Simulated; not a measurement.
# CH3P (phosphethene) at 6 levels

We compute a comparison of 6 runs (B2PLYP/STO-3G, BHLYP/STO-3G, HSE06/STO-3G, PBE0/STO-3G, UB3LYP/STO-3G, BCCD(T)/STO-3G) of CH3P (phosphethene). 

Program for the calculation: unnamed code.

45 further runs of the same task are left out: 2 that didn't finish, 43 set aside as unsound or not needed.

## 1. The system as given

CH3P has 5 atoms, charge 0, and is taken as a singlet. As SMILES, `C=P`. The P2–C1 distance was set to 2.495 Å, away from the relaxed value.

Bond lengths: C1–H3 1.078 Å, C1–H4 1.077 Å, P2–H5 1.408 Å. Angles: H3–C1–H4 115.8°. A long bond or contact: C1–P2 2.495 Å.

## 2. A single-point energy at B2PLYP/STO-3G (run 1)

Input file in.yaml:

```yaml
crystal:
  periodic: [false, false, false]
  atoms:
    - {symbol: C, position_ang: [-0.695871, -1.127611, -0.149163]}
    - {symbol: P, position_ang: [0.745240, 0.776720, 0.571430]}
    - {symbol: H, position_ang: [-0.799831, -1.990271, 0.488977]}
    - {symbol: H, position_ang: [-1.241231, -1.161571, -1.077023]}
    - {symbol: H, position_ang: [0.550550, 1.598360, -0.554830]}
basis:
  gaussian: {orbitals: STO-3G}
total_charge: 0
hamiltonian: {xc: {name: B2PLYP}}
correlation: {frozen_orbitals: {C: 1, H: 0, P: 5}}
accuracy: high
```

Run with:

```bash
$ dft run in.yaml --threads 1 --pin off --max-ram 2610MiB --events-out events.jsonl --progress --plain --runs-dir runs
```

Log:

```text
Warning: RAYON_NUM_THREADS=1 ignored (pool sized by the plan → 1); use --threads N
Functional definition: B2PLYP
  name "B2PLYP"
  parameter a = 0.53
  parameter c = 0.27
  exchange = (1 - a)*b88_x + a*exact_x
  correlation = (1 - c)*lyp_c + c*(mp2_os + mp2_ss)
275 factors; integrals over basis functions are off by at most 6.8e-9 eV
mean field evaluation 1: about -10238.2065 eV, gradient 2.8e1 eV
mean field evaluation 2: about -10238.1859 eV, gradient 2.8e1 eV
mean field evaluation 4: about -10240.8080 eV, gradient 1.2e1 eV
mean field evaluation 8: about -10241.5210 eV, gradient 2.9e-1 eV
mean field evaluation 16: about -10241.5217 eV, gradient 9.6e-5 eV
mean field -10241.52170595 eV, -376.3689807410 hartree, gradient 3.4e-8 eV, S^2 0.000000; 0 other end points of the search recorded, 0 dependent functions left out; unrestricted orbitals would lower it
6 core orbitals not correlated: weight in the atoms' cores, before any rotation towards them, 1.000 or more for the frozen orbitals, at most 0.000 for the correlated occupied ones
reference -10241.52172343 eV, -376.3689813833 hartree; 6, 6 occupied and 5, 5 virtual orbitals, 275 factors
second order -7.57515937 eV of doubles, -0.00000000 eV of singles
Total energy: -10243.56701646 eV, -376.4441445158 hartree
```

Run time: 1.3 s. Hardware: 1 thread of Arm Neoverse V1, shared host; peak memory 0.094 GiB.

## 3. The energy at BHLYP/STO-3G (run 2)

Input file input.yaml:

```yaml
crystal:
  periodic: [false, false, false]
  atoms:
    - {symbol: C, position_ang: [-0.695871, -1.127611, -0.149163]}
    - {symbol: P, position_ang: [0.745240, 0.776720, 0.571430]}
    - {symbol: H, position_ang: [-0.799831, -1.990271, 0.488977]}
    - {symbol: H, position_ang: [-1.241231, -1.161571, -1.077023]}
    - {symbol: H, position_ang: [0.550550, 1.598360, -0.554830]}
basis:
  gaussian:
    orbitals: STO-3G
hamiltonian:
  xc: {name: BHLYP}
accuracy: high
```

Run with:

```bash
$ dft run input.yaml --threads 1 --pin off --max-ram 2610MiB --events-out events.jsonl --progress --plain --runs-dir runs
```

Log:

```text
Warning: RAYON_NUM_THREADS=1 ignored (pool sized by the plan → 1); use --threads N
Functional definition: BHLYP
  name "BHLYP"
  parameter a = 0.5
[... 1 set-up line as earlier in the session ...]
  correlation = lyp_c
275 factors; integrals over basis functions are off by at most 6.8e-9 eV
mean field evaluation 1: about -10243.8915 eV, gradient 3.1e1 eV
mean field evaluation 2: about -10224.1385 eV, gradient 6.3e1 eV
mean field evaluation 4: about -10247.7628 eV, gradient 4.8e0 eV
mean field evaluation 8: about -10247.9452 eV, gradient 6.9e-2 eV
mean field evaluation 16: about -10247.9197 eV, gradient 2.0e-4 eV
mean field -10247.91972272 eV, -376.6041035206 hartree, gradient 2.7e-8 eV, S^2 0.000000; 0 other end points of the search recorded, 0 dependent functions left out
reference -10247.91974136 eV, -376.6041042056 hartree; 12, 12 occupied and 5, 5 virtual orbitals, 275 factors
Total energy: -10247.91974136 eV, -376.6041042056 hartree
```

Wall time 0.97 s (1 thread of Arm Neoverse V1, shared host); peak memory 0.09 GiB.

Runs 3 to 5 aren't shown in full; the table further down has their settings and results.

## 4. A single-point energy at BCCD(T)/STO-3G (run 6)

Input file molecule.yaml:

```yaml
crystal:
  periodic: [false, false, false]
  atoms:
    - {symbol: C, position_ang: [-0.695871, -1.127611, -0.149163]}
    - {symbol: P, position_ang: [0.745240, 0.776720, 0.571430]}
    - {symbol: H, position_ang: [-0.799831, -1.990271, 0.488977]}
    - {symbol: H, position_ang: [-1.241231, -1.161571, -1.077023]}
    - {symbol: H, position_ang: [0.550550, 1.598360, -0.554830]}
basis:
  gaussian: {orbitals: STO-3G}
correlation: {method: bccd_t, frozen_orbitals: {C: 1, H: 0, P: 5}}
accuracy: high
scf: {omitted_lower_state_checks: [cluster_reference, increment]}
```

Run with:

```bash
$ dft run molecule.yaml --threads 1 --pin off --max-ram 2610MiB --events-out events.jsonl --progress --plain --runs-dir runs
```

Log:

```text
Warning: RAYON_NUM_THREADS=1 ignored (pool sized by the plan → 1); use --threads N
[... 13 lines left out ...]
6 core orbitals not correlated: weight in the atoms' cores, before any rotation towards them, 1.000 or more for the frozen orbitals, at most 0.000 for the correlated occupied ones
[... 59 lines left out ...]
Total energy: -10226.93107332 eV, -375.8327848817 hartree
Checks for a lower state left out: cluster_reference, increment
```

Wall time 0.25 s (1 thread of Arm Neoverse V1, shared host).

## 5. Overview of the runs

| run | level | frozen core orbitals | energy (Eh) | wall time |
| --- | --- | --- | --- | --- |
| 1 | B2PLYP/STO-3G | 6 | -376.444145 | 1.3 s |
| 2 | BHLYP/STO-3G | – | -376.604104 | 0.97 s |
| 3 | HSE06/STO-3G | – | -376.468638 | 1.2 s |
| 4 | PBE0/STO-3G | – | -376.476810 | 0.95 s |
| 5 | UB3LYP/STO-3G | – | -376.709873 | 4.2 s |
| 6 | BCCD(T)/STO-3G | 6 | -375.832785 | 0.25 s |

## 6. Summary of results

| quantity | value |
| --- | --- |
| run 6: total energy | -375.83278 Eh |
| run 6: correlation energy (6 core orbitals frozen) | -77.3 mEh |
| run 6: (T) correction | -1.10 mEh |

Totals of different functionals can't be ranked against each other. In runs 1, 6 the log says that unrestricted orbitals would lower the reference, so the values rest on an unstable closed-shell determinant (other closed-shell runs at this shape may share the fault). In runs 1, 2, 3, 4, 5, 6 the basis is minimal, so the values are rough. Spin contamination of the reference: run 5 ⟨S²⟩ = 1.05. Where it is this large, the reference is a mixture of spin states, and values that rest on it are in doubt. All runs together took 8.9 s, the longest 4.2 s.
